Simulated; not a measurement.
Input (B3LYP-D3(BJ)/def2-TZVP):

Input:
```yaml
crystal:
  periodic: [false, false, false]
  atoms:
    - {symbol: C, position_ang: [-0.24074126, -0.99098611, -0.20303095]}
    - {symbol: S, position_ang: [-0.14677665, -0.20306582, 1.49545071]}
    - {symbol: C, position_ang: [-0.14461747, 0.48651192, -0.17448525]}
    - {symbol: H, position_ang: [0.79548791, -1.39971530, -0.38547303]}
    - {symbol: H, position_ang: [0.75412313, 1.07011882, -0.43562861]}
    - {symbol: H, position_ang: [-1.05390252, 1.06281908, -0.36520751]}
basis:
  gaussian:
    orbitals: def2-TZVP
hamiltonian:
  xc: b3lyp
  dispersion: d3bj
total_charge: -1
relax: {f_tol: 0.002, max_steps: 150}
```

Output:

```
Functional definition: B3LYP
integrals: 0.03 GiB planned
763 factors; their error is unknown
mean field: 0.35 GiB planned
mean field evaluation 1: about -12954.7755 eV, gradient 3.6e1 eV
mean field evaluation 2: about -12946.9160 eV, gradient 6.3e1 eV
mean field evaluation 4: about -12957.9755 eV, gradient 1.5e0 eV
mean field evaluation 8: about -12957.9820 eV, gradient 3.0e-2 eV
mean field evaluation 16: about -12957.9902 eV, gradient 9.0e-5 eV
mean field -12957.99016687 eV, -476.1973553914 hartree, gradient 1.4e-5 eV, S^2 0.000000; 0 other end points of the search recorded, 0 dependent functions left out
the calculation of the forces begins
reference -12957.99037394 eV, -476.1973630009 hartree; 16, 16 occupied and 101, 101 virtual orbitals, 763 factors
relax step   1: F+E_penalty+E_count = -12958.17989043 eV  Δ(F+E_penalty+E_count) = +0.000e0 eV  max|allowed force component| = 1.153e0 eV/Å  Δτ_max = 0.0000 Å  (29 SCF iters, accepted)
these checks for a lower state are left out or cut short: starts, cluster_reference, orbital_swaps, neighbouring_geometries, increment
integrals: 0.03 GiB planned
763 factors; their error is unknown
mean field: 0.35 GiB planned
mean field -12958.02437776 eV, -476.1986126183 hartree, gradient 1.6e-5 eV, S^2 0.000000; 0 other end points of the search recorded, 0 dependent functions left out
the calculation of the forces begins
reference -12958.02458519 eV, -476.1986202410 hartree; 16, 16 occupied and 101, 101 virtual orbitals, 763 factors
relax step   2: F+E_penalty+E_count = -12958.21408731 eV  Δ(F+E_penalty+E_count) = -3.420e-2 eV  max|allowed force component| = 7.370e-1 eV/Å  Δτ_max = 0.0261 Å  (32 SCF iters, accepted)
these checks for a lower state are left out or cut short: starts, cluster_reference, orbital_swaps, neighbouring_geometries, increment
integrals: 0.03 GiB planned
763 factors; their error is unknown
mean field: 0.35 GiB planned
mean field evaluation 32: about -12958.0512 eV, gradient 1.6e-5 eV
mean field -12958.05116077 eV, -476.1995968758 hartree, gradient 1.6e-5 eV, S^2 0.000000; 0 other end points of the search recorded, 0 dependent functions left out
the calculation of the forces begins
reference -12958.05136965 eV, -476.1996045520 hartree; 16, 16 occupied and 101, 101 virtual orbitals, 763 factors
relax step   3: F+E_penalty+E_count = -12958.24079411 eV  Δ(F+E_penalty+E_count) = -2.671e-2 eV  max|allowed force component| = 1.863e-1 eV/Å  Δτ_max = 0.0366 Å  (32 SCF iters, accepted)
these checks for a lower state are left out or cut short: starts, cluster_reference, orbital_swaps, neighbouring_geometries, increment
integrals: 0.03 GiB planned
763 factors; their error is unknown
mean field: 0.35 GiB planned
mean field -12958.05422033 eV, -476.1997093123 hartree, gradient 1.6e-5 eV, S^2 0.000000; 0 other end points of the search recorded, 0 dependent functions left out
the calculation of the forces begins
reference -12958.05442909 eV, -476.1997169841 hartree; 16, 16 occupied and 101, 101 virtual orbitals, 763 factors
relax step   4: F+E_penalty+E_count = -12958.24377249 eV  Δ(F+E_penalty+E_count) = -2.978e-3 eV  max|allowed force component| = 9.731e-2 eV/Å  Δτ_max = 0.0191 Å  (32 SCF iters, accepted)
these checks for a lower state are left out or cut short: starts, cluster_reference, orbital_swaps, neighbouring_geometries, increment
integrals: 0.03 GiB planned
763 factors; their error is unknown
mean field: 0.35 GiB planned
mean field -12958.05469824 eV, -476.1997268754 hartree, gradient 1.6e-5 eV, S^2 0.000000; 0 other end points of the search recorded, 0 dependent functions left out
the calculation of the forces begins
reference -12958.05490717 eV, -476.1997345534 hartree; 16, 16 occupied and 101, 101 virtual orbitals, 763 factors
relax step   5: F+E_penalty+E_count = -12958.24428052 eV  Δ(F+E_penalty+E_count) = -5.080e-4 eV  max|allowed force component| = 5.517e-2 eV/Å  Δτ_max = 0.0080 Å  (33 SCF iters, accepted)
these checks for a lower state are left out or cut short: starts, cluster_reference, orbital_swaps, neighbouring_geometries, increment
integrals: 0.03 GiB planned
763 factors; their error is unknown
mean field: 0.35 GiB planned
mean field -12958.05475992 eV, -476.1997291420 hartree, gradient 1.6e-5 eV, S^2 0.000000; 0 other end points of the search recorded, 0 dependent functions left out
the calculation of the forces begins
reference -12958.05496882 eV, -476.1997368190 hartree; 16, 16 occupied and 101, 101 virtual orbitals, 763 factors
relax step   6: F+E_penalty+E_count = -12958.24435114 eV  Δ(F+E_penalty+E_count) = -7.061e-5 eV  max|allowed force component| = 1.294e-2 eV/Å  Δτ_max = 0.0012 Å  (34 SCF iters, accepted)
these checks for a lower state are left out or cut short: starts, cluster_reference, orbital_swaps, neighbouring_geometries, increment
integrals: 0.03 GiB planned
763 factors; their error is unknown
mean field: 0.35 GiB planned
mean field -12958.05477765 eV, -476.1997297936 hartree, gradient 1.6e-5 eV, S^2 0.000000; 0 other end points of the search recorded, 0 dependent functions left out
the calculation of the forces begins
reference -12958.05498657 eV, -476.1997374713 hartree; 16, 16 occupied and 101, 101 virtual orbitals, 763 factors
relax step   7: F+E_penalty+E_count = -12958.24436160 eV  Δ(F+E_penalty+E_count) = -1.047e-5 eV  max|allowed force component| = 4.531e-3 eV/Å  Δτ_max = 0.0008 Å  (33 SCF iters, accepted)
these checks for a lower state are left out or cut short: starts, cluster_reference, orbital_swaps, neighbouring_geometries, increment
integrals: 0.03 GiB planned
763 factors; their error is unknown
mean field: 0.35 GiB planned
mean field evaluation 64: about -12958.0548 eV, gradient 1.6e-4 eV
mean field -12958.05477961 eV, -476.1997298658 hartree, gradient 1.6e-5 eV, S^2 0.000000; 0 other end points of the search recorded, 0 dependent functions left out
the calculation of the forces begins
reference -12958.05498854 eV, -476.1997375437 hartree; 16, 16 occupied and 101, 101 virtual orbitals, 763 factors
relax step   8: F+E_penalty+E_count = -12958.24436212 eV  Δ(F+E_penalty+E_count) = -5.155e-7 eV  max|allowed force component| = 6.472e-4 eV/Å  Δτ_max = 0.0001 Å  (34 SCF iters, accepted)
integrals: 0.03 GiB planned
763 factors; their error is unknown
mean field: 0.35 GiB planned
mean field -12958.05477961 eV, -476.1997298658 hartree, gradient 1.6e-5 eV, S^2 0.000000; 1 other end points of the search recorded, 0 dependent functions left out
the calculation of the forces begins
reference -12958.05498854 eV, -476.1997375437 hartree; 16, 16 occupied and 101, 101 virtual orbitals, 763 factors
Total energy: -12958.24457105 eV, -476.2067045723 hartree
Atom 0 at    -0.243538    -0.996919    -0.256778 Å, force     0.000510    -0.000342    -0.000125 eV/Å
Atom 1 at    -0.135512    -0.181446     1.547759 Å, force     0.000114     0.000017     0.000247 eV/Å
Atom 2 at    -0.152149     0.477582    -0.168016 Å, force    -0.000647     0.000037    -0.000191 eV/Å
Atom 3 at     0.791632    -1.364322    -0.385090 Å, force    -0.000349    -0.000024     0.000029 eV/Å
Atom 4 at     0.756158     1.032968    -0.430903 Å, force     0.000173     0.000165     0.000074 eV/Å
Atom 5 at    -1.053018     1.057819    -0.375347 Å, force     0.000199     0.000147    -0.000033 eV/Å
Dipole moment:     0.282946     0.545262     0.047019 e Å
```
